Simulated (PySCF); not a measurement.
Input file for PySCF: R-HF/3-21G on LiF, a point of a bond scan (R = 2.733 Å).

```python
from pyscf import gto, scf, dft, mp
from pyscf.data.elements import chemcore

mol = gto.M(
    atom='''
    Li   -0.00000000   -0.00000000   -1.17123669
    F     0.00000000    0.00000000    1.56164892
    ''',
    basis='3-21g',
    charge=0, spin=0, verbose=3, max_memory=1800)
mf = scf.RHF(mol)
mf.conv_tol = 1e-8
mf.max_cycle = 100
mf.kernel()
if not mf.converged:
    mf = mf.newton().run(mf.mo_coeff, mf.mo_occ)
```

It printed:

```
converged SCF energy = -106.219837306998
```

The calculation finished and met its thresholds.

Cost: about 0.14 core-seconds (a rough figure).
